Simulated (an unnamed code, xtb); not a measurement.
One start, two levels: SiCl4 (intended: SMILES Cl[Si](Cl)(Cl)Cl), all coordinates scaled by 0.88.

```xyz
5

Cl     0.8003    -1.5618    -0.2417
Si    -0.0019     0.0008    -0.0028
Cl    -1.4877    -0.2387     0.9299
Cl     1.0831     1.0815     0.8880
Cl    -0.3938     0.7183    -1.5735
```
Charge 0, spin multiplicity 1.

With GFN2-xTB (xtb 6.7.1) the first stationary point (minimum) lies 93.3 kcal/mol below the start; the intended bonds are there; point group Td.

**Question.** What does B3LYP (VWN5)/def2-TZVP, restricted as run in the unnamed code give from the same start?

**Answer.** The same connectivity: the first stationary point (minimum) lies 108.2 kcal/mol below the start; the intended bonds are there; point group Td.
Distances (Å): Cl1–Si2 2.036, Si2–Cl3 2.036, Si2–Cl4 2.036, Si2–Cl5 2.036; angles (°): Cl1–Si2–Cl3 109.5, Cl1–Si2–Cl4 109.5, Cl1–Si2–Cl5 109.4, Cl3–Si2–Cl4 109.5, Cl3–Si2–Cl5 109.4, Cl4–Si2–Cl5 109.5.  Bonds are judged by distance (1.2 times the sum of covalent radii, 1.32 for bridging hydrogen, 1.5 where pieces are held stiffly; atoms across a flat four-ring of two O, N, S or halogen bridges, and doubly bridged s-block atoms, are not joined).
